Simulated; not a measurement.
A made-up structure of C2H2OS, singlet:

```xyz
6
angstrom
O 1.9783 0.2800 0.3376
C 0.7219 -0.0053 0.1675
C -0.4568 -0.2448 0.1067
S -2.0478 -0.7640 0.0138
H 2.4383 0.2918 -0.5109
H 0.9959 -0.7359 -0.5500
```

It is relaxed with PBE-D4/def2-SVP and then PBE0-D4/def2-TZVP. Atoms count as bonded within 1.22 times the sum of their covalent radii (H–H: 0.88 Å). The end point is not checked to be a true minimum.

Does its bonding change? (A judgement: the text doesn't fix the answer.)

Computed: No: no bond forms or breaks.

Where it ends: The first stage lowers the energy by 2.64 eV in 10 steps. It ends as C₂H₂OS (OC=C=S):
O1  (1.707, 0.453, 0.404)
C2  (0.816, -0.411, -0.175)
C3  (-0.477, -0.337, 0.041)
S4  (-2.006, -0.308, 0.306)
H5  (2.394, 0.659, -0.236)
H6  (1.195, -1.234, -0.776)
(Å)

For scale, one of the runs: PBE0-D4/def2-TZVP relaxation, 142 basis functions, launched by `dft run in.yaml --threads 2 --pin off --events-out ev --progress --plain --max-ram 4352MiB`. The run took about 35 s on 2 CPU threads of an Arm Neoverse V1 (shared host).
